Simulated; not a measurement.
# Molecular dynamics of C4H6 + H3N

input.yaml

```yaml
crystal:
  periodic: [false, false, false]
  atoms:
    - { symbol: "N", position_ang: [0.267927, -0.287045, -3.260075] }
    - { symbol: H, position_ang: [-0.510369, -0.575205, -2.668831] }
    - { symbol: H, position_ang: [-0.132631, 0.312626, -3.979924] }
    - { symbol: H, position_ang: [0.590613, -1.127083, -3.738381] }
    - { symbol: C, position_ang: [-0.456753, -0.789505, 2.888813] }
    - { symbol: C, position_ang: [-0.249087, 0.236357, 2.051508] }
    - { symbol: C, position_ang: [0.205547, 0.099078, 0.674529] }
    - { symbol: C, position_ang: [0.416603, 1.127399, -0.159809] }
    - { symbol: H, position_ang: [-0.291618, -1.819025, 2.578246] }
    - { symbol: H, position_ang: [-0.795772, -0.637163, 3.909015] }
    - { symbol: H, position_ang: [-0.424059, 1.254962, 2.399925] }
    - { symbol: H, position_ang: [0.38309, -0.918376, 0.323145] }
    - { symbol: H, position_ang: [0.248427, 2.153231, 0.164104] }
    - { symbol: H, position_ang: [0.748182, 0.969547, -1.182366] }
basis:
  gaussian: { orbitals: "6-31G*" }
hamiltonian:
  xc: b3lyp
  dispersion: d4
md:
  timestep: 0.25
  n_steps: 166
  ensemble: nvt_nose_hoover
  temperature: 500.0
  initial_velocities: maxwell_boltzmann
  seed: 422429
  nose_hoover: { tau: 100.0, chain_length: 1 }
scf:
  lower_state_search: "off"
```

Command:

```bash
$ dft run input.yaml --threads 2 --pin off --max-ram 3072MiB --backend cpu --events-out ev --progress --plain --runs-dir out
```

It starts from a relaxed structure.

Output, in part (one step line in 6, the closing report, with atoms numbered from 0):

```
md step     0: t =     0.00 fs  T =   500.0 K  F+E_penalty+E_count = -5783.90049177 eV  E_kin = 0.775560 eV  conserved = -5783.12493178 eV  (14 SCF iters)
md step     6: t =     1.50 fs  T =   378.8 K  F+E_penalty+E_count = -5783.71160381 eV  E_kin = 0.587599 eV  conserved = -5783.12401145 eV  (21 SCF iters)
md step    12: t =     3.00 fs  T =   270.1 K  F+E_penalty+E_count = -5783.54267465 eV  E_kin = 0.418946 eV  conserved = -5783.12378955 eV  (15 SCF iters)
md step    18: t =     4.50 fs  T =   258.1 K  F+E_penalty+E_count = -5783.52444623 eV  E_kin = 0.400283 eV  conserved = -5783.12435401 eV  (22 SCF iters)
md step    24: t =     6.00 fs  T =   184.2 K  F+E_penalty+E_count = -5783.40930731 eV  E_kin = 0.285695 eV  conserved = -5783.12398923 eV  (16 SCF iters)
md step    30: t =     7.50 fs  T =   148.9 K  F+E_penalty+E_count = -5783.35393687 eV  E_kin = 0.230932 eV  conserved = -5783.12357932 eV  (15 SCF iters)
md step    36: t =     9.00 fs  T =   266.3 K  F+E_penalty+E_count = -5783.53642090 eV  E_kin = 0.413114 eV  conserved = -5783.12423059 eV  (15 SCF iters)
md step    42: t =    10.50 fs  T =   342.6 K  F+E_penalty+E_count = -5783.65440367 eV  E_kin = 0.531357 eV  conserved = -5783.12463586 eV  (21 SCF iters)
md step    48: t =    12.00 fs  T =   282.2 K  F+E_penalty+E_count = -5783.55915997 eV  E_kin = 0.437727 eV  conserved = -5783.12374520 eV  (14 SCF iters)
md step    54: t =    13.50 fs  T =   300.3 K  F+E_penalty+E_count = -5783.58701491 eV  E_kin = 0.465864 eV  conserved = -5783.12420519 eV  (21 SCF iters)
md step    60: t =    15.00 fs  T =   307.6 K  F+E_penalty+E_count = -5783.59745008 eV  E_kin = 0.477189 eV  conserved = -5783.12420981 eV  (21 SCF iters)
md step    66: t =    16.50 fs  T =   274.8 K  F+E_penalty+E_count = -5783.54544384 eV  E_kin = 0.426320 eV  conserved = -5783.12399193 eV  (15 SCF iters)
md step    72: t =    18.00 fs  T =   275.8 K  F+E_penalty+E_count = -5783.54598645 eV  E_kin = 0.427838 eV  conserved = -5783.12395617 eV  (15 SCF iters)
md step    78: t =    19.50 fs  T =   311.9 K  F+E_penalty+E_count = -5783.60132758 eV  E_kin = 0.483838 eV  conserved = -5783.12441320 eV  (21 SCF iters)
md step    84: t =    21.00 fs  T =   274.1 K  F+E_penalty+E_count = -5783.54111542 eV  E_kin = 0.425190 eV  conserved = -5783.12406256 eV  (22 SCF iters)
md step    90: t =    22.50 fs  T =   241.2 K  F+E_penalty+E_count = -5783.48898032 eV  E_kin = 0.374136 eV  conserved = -5783.12408229 eV  (16 SCF iters)
md step    96: t =    24.00 fs  T =   223.5 K  F+E_penalty+E_count = -5783.46049919 eV  E_kin = 0.346740 eV  conserved = -5783.12410693 eV  (15 SCF iters)
md step   102: t =    25.50 fs  T =   206.8 K  F+E_penalty+E_count = -5783.43322018 eV  E_kin = 0.320786 eV  conserved = -5783.12386037 eV  (16 SCF iters)
md step   108: t =    27.00 fs  T =   251.3 K  F+E_penalty+E_count = -5783.50117842 eV  E_kin = 0.389754 eV  conserved = -5783.12409341 eV  (16 SCF iters)
md step   114: t =    28.50 fs  T =   292.8 K  F+E_penalty+E_count = -5783.56419075 eV  E_kin = 0.454188 eV  conserved = -5783.12429130 eV  (22 SCF iters)
md step   120: t =    30.00 fs  T =   275.5 K  F+E_penalty+E_count = -5783.53539059 eV  E_kin = 0.427386 eV  conserved = -5783.12406491 eV  (22 SCF iters)
md step   126: t =    31.50 fs  T =   269.4 K  F+E_penalty+E_count = -5783.52409758 eV  E_kin = 0.417856 eV  conserved = -5783.12403414 eV  (14 SCF iters)
md step   132: t =    33.00 fs  T =   276.8 K  F+E_penalty+E_count = -5783.53385468 eV  E_kin = 0.429280 eV  conserved = -5783.12424667 eV  (22 SCF iters)
md step   138: t =    34.50 fs  T =   244.9 K  F+E_penalty+E_count = -5783.48215961 eV  E_kin = 0.379817 eV  conserved = -5783.12386506 eV  (14 SCF iters)
md step   144: t =    36.00 fs  T =   269.3 K  F+E_penalty+E_count = -5783.51821435 eV  E_kin = 0.417700 eV  conserved = -5783.12390169 eV  (14 SCF iters)
md step   150: t =    37.50 fs  T =   337.0 K  F+E_penalty+E_count = -5783.62130357 eV  E_kin = 0.522712 eV  conserved = -5783.12434900 eV  (22 SCF iters)
md step   156: t =    39.00 fs  T =   314.4 K  F+E_penalty+E_count = -5783.58347804 eV  E_kin = 0.487604 eV  conserved = -5783.12432688 eV  (20 SCF iters)
md step   162: t =    40.50 fs  T =   218.0 K  F+E_penalty+E_count = -5783.43127361 eV  E_kin = 0.338089 eV  conserved = -5783.12382896 eV  (14 SCF iters)
md step   166: t =    41.50 fs  T =   187.7 K  F+E_penalty+E_count = -5783.38333335 eV  E_kin = 0.291140 eV  conserved = -5783.12398360 eV  (16 SCF iters)
Total energy: -5783.38356784 eV, -212.5354259999 hartree
Atom 0 at     0.234744    -0.260052    -3.055479 Å, force     0.420044     0.652952     0.384250 eV/Å
Atom 1 at    -0.653765    -0.478356    -2.638538 Å, force    -0.376740    -0.377916     0.359012 eV/Å
Atom 2 at     0.049530    -0.130751    -4.014648 Å, force    -0.683291     0.963258    -1.659934 eV/Å
Atom 3 at     0.778577    -1.086805    -3.145593 Å, force     0.629311    -1.288264     0.819072 eV/Å
Atom 4 at    -0.340395    -0.790740     2.835958 Å, force    -0.040615     0.102579    -1.429047 eV/Å
Atom 5 at    -0.350067     0.223473     1.942807 Å, force     0.488851    -0.032365     1.673523 eV/Å
Atom 6 at     0.068569     0.071698     0.563195 Å, force     0.439000     3.374955    -0.040038 eV/Å
Atom 7 at     0.544394     1.157262    -0.142073 Å, force    -1.033348    -1.889600    -0.405624 eV/Å
Atom 8 at     0.044288    -1.729219     2.474277 Å, force    -0.191754    -0.678541     0.043226 eV/Å
Atom 9 at    -0.713841    -0.774393     3.836142 Å, force     0.028080     0.371495     0.667529 eV/Å
Atom 10 at    -0.485779     1.233408     2.352083 Å, force    -0.373664    -0.101262    -0.444759 eV/Å
Atom 11 at    -0.131884    -0.881415     0.142234 Å, force     0.411577    -0.896166    -0.692795 eV/Å
Atom 12 at     0.552285     2.186777     0.199861 Å, force     0.121166    -0.138530     0.611345 eV/Å
Atom 13 at     0.763783     1.037839    -1.203573 Å, force     0.161382    -0.062596     0.114240 eV/Å
Dipole moment:    -0.180407    -0.276031    -0.374521 e Å
```

All steps were run. The conserved energy stayed within 0.097 meV per atom of its start (net change 0.068 meV per atom), so the integration is sound. The mean temperature of the second half is 48 % below the set value. A run of 0.042 ps of so small a system gives no equilibrium averages.

The same pairs are bonded in the first frame and the last. Pairs count as bonded within 1.25 times the sum of covalent radii (0.12 Å more for H–H).

Last frame:

```xyz
14
Properties=species:S:1:pos:R:3
N 0.235 -0.260 -3.055
H -0.654 -0.478 -2.639
H 0.050 -0.131 -4.015
H 0.779 -1.087 -3.146
C -0.340 -0.791 2.836
C -0.350 0.224 1.943
C 0.069 0.072 0.563
C 0.544 1.157 -0.142
H 0.044 -1.729 2.474
H -0.714 -0.774 3.836
H -0.486 1.233 2.352
H -0.132 -0.881 0.142
H 0.552 2.187 0.200
H 0.764 1.038 -1.204
```

Time of the run: 7.8 min on 2 threads of Arm Neoverse N1, on a shared host, peak memory 0.16 GiB.
